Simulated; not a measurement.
Gas-phase electronic energies from the program, PBE0-D4/def2-TZVP geometries. CCSD(T)/CBS adds triple-zeta CCSD(T) − MP2 to the extrapolated MP2 energy (def2 sets, frozen cores). This one scheme is used for every species. Functionals use def2-TZVPP. HSE06 is defined as in plane-wave codes. Each species was taken in one conformer, which may not be the lowest.

Consider the substitution at a C–C bond: `CC(N)C=O` + NH₃ → `CC(N)N` + `C=O`.

`CC(N)C=O`:

Z-matrix (Å, degrees):
```
C
C 1 1.522
H 1 1.093 2 110.6
H 1 1.091 2 110.9 3 -121.0
H 1 1.093 2 110.0 3 119.3
N 2 1.450 1 109.7 3 -57.8
C 2 1.513 1 107.4 3 59.8
H 2 1.099 1 109.2 3 175.8
H 6 1.012 2 111.6 1 -166.8
H 6 1.011 2 111.0 1 -46.6
O 7 1.199 2 124.6 1 101.3
H 7 1.113 2 113.5 1 -77.8
```

NH₃:

```xyz
4

N     0.104    0.226    0.133
H    -0.805   -0.037    0.493
H    -0.007    0.392   -0.860
H     0.708   -0.581    0.233
```

`CC(N)N`:

Cartesian coordinates in Å:
```
C 1.177 -0.343 -0.242
C -0.256 -0.180 0.242
N -1.263 -0.238 -0.801
N -0.398 1.120 0.868
H 1.888 -0.306 0.590
H 1.304 -1.303 -0.747
H 1.425 0.461 -0.940
H -0.483 -1.014 0.928
H -1.072 0.484 -1.487
H -1.237 -1.133 -1.273
H -1.338 1.222 1.229
H 0.253 1.229 1.634
```

`C=O`:

Z-matrix (Å, degrees):
```
C
O 1 1.195
H 1 1.109 2 122.0
H 1 1.109 2 122.0 3 -180.0
```

| level | ΔE (kJ/mol) | difference from CCSD(T)/CBS |
| --- | --- | --- |
| PBE-D4 | 51.9 | 0.9 |
| revPBE-D4 | 49.5 | -1.5 |
| r2SCAN-D4 | 53.5 | 2.5 |
| PBE | 51.1 | 0.1 |
| HSE06 | 51.4 | 0.4 |
| CAM-B3LYP | 49.3 | -1.7 |
| CCSD/def2-SVP | 37.5 | -13.5 |
| CCSD(T)/def2-SVP | 38.0 | -13.0 |
| SCS-MP2/def2-TZVPP | 48.4 | -2.6 |
| HF/def2-QZVPP | 45.9 | -5.1 |
| CCSD(T)/CBS | 51.0 | 0 |

Q: What do rigid-rotor, harmonic-oscillator terms from PBE0-D4/def2-TZVP frequencies (298.15 K, 1 bar) make of the CCSD(T)/CBS value? (An estimate is asked.)

A: the program gave: ΔZPE = +1.6 kJ/mol, ΔH = +50.4 kJ/mol, ΔS = 0 J/(mol·K), ΔG = +50.4 kJ/mol.

Largest T1 diagnostic among the species: 0.015.

Leaving LDA and LC-ωPBE aside and taking each functional with its dispersion term where it has one, the values, not all of them listed here, spread over 4.5 kJ/mol, from BLYP-D4 to r2SCAN-D4. At CCSD(T), def2-SVP lies −13.0 kJ/mol from the extrapolated value and def2-TZVPP −1.8 kJ/mol. In def2-TZVPP, CCSD(T) changes the Hartree–Fock value by +3.3 kJ/mol (the triples alone add +0.8 kJ/mol) and MP2 changes it by +6.5 kJ/mol.

CCSD(T)/CBS has its own doubt, a few kJ/mol and more with outer-core shells, so smaller differences from it don't rank the levels.

Wall times of runs on species here (4 to 12 atoms): revPBE-D4/def2-TZVPP single point (4 runs), 0.35 to 3.1 s each on 2 to 4 threads; PBE-D4/def2-TZVPP single point (4 runs), 0.4 to 4 s each on 2 to 4 threads; LC-wPBE/def2-TZVPP single point (3 runs), 0.75 to 4.1 s each on 2 to 4 threads; CCSD(T)/def2-QZVPP single point (2 runs), 7 to 10 s each on 2 threads; MP2/def2-QZVPP single point (2 runs), 17 to 32 s each on 2 to 4 threads; PBE0-D4/def2-TZVP vibrational analysis (4 runs), 4 s to 3.5 min each on 2 to 4 threads. They ran on various AMD EPYC and Intel Xeon processors (where recorded). Some hosts were shared, and the program was a development build.
